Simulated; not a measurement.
`CCCCO` and `CCCCN` differ in one atom or group.

PBE0-D4/def2-TZVP geometries, multiplicity 1. Each molecule was computed in one conformer, which needn't be the lowest.

```
                                        property  `CCCCO`
             HOMO–LUMO gap (PBE/def2-TZVPP) / eV     6.32
  size of the dipole moment (PBE/def2-TZVPP) / D     1.60
              HOMO energy (PBE0/def2-TZVPP) / eV    -7.74
size of the dipole moment (B3LYP/def2-TZVPP) / D     1.69
         HOMO–LUMO gap (ωB97M-V/def2-TZVPP) / eV    12.68
            HOMO–LUMO gap (PBE0/def2-TZVPP) / eV     8.81
```

Q: What does the change do to each property? (Estimate.)

A: The calculation gave: 
```
                                        property  `CCCCN`  shift
             HOMO–LUMO gap (PBE/def2-TZVPP) / eV     5.53  -0.79
  size of the dipole moment (PBE/def2-TZVPP) / D     1.21  -0.39
              HOMO energy (PBE0/def2-TZVPP) / eV    -6.79   0.95
size of the dipole moment (B3LYP/def2-TZVPP) / D     1.24  -0.45
         HOMO–LUMO gap (ωB97M-V/def2-TZVPP) / eV    11.64  -1.04
            HOMO–LUMO gap (PBE0/def2-TZVPP) / eV     7.83  -0.98
```

Dipoles are sizes alone; their direction can turn.

B3LYP here is the variant with VWN-RPA as its local correlation; programs differ in this.

Positive LUMOs are unbound, so they and the gaps depend on the basis.

Wall times of runs on species here (15 to 16 atoms): PBE0-D4/def2-TZVPP single point (2 runs), 1.9 to 3.4 s each; wB97M-V/def2-TZVPP single point (2 runs), 7 to 14 s each; B97M-V/def2-TZVPP single point, 11 s; PBE0-D4/def2-TZVP relaxation (2 runs), 16 to 23 s each; PBE0-D4/def2-TZVP vibrational analysis, 3.7 min. They ran on 4 threads of Arm Neoverse V1 or Intel Xeon 6975P-C. The hosts were shared with other jobs. The program was a development build.
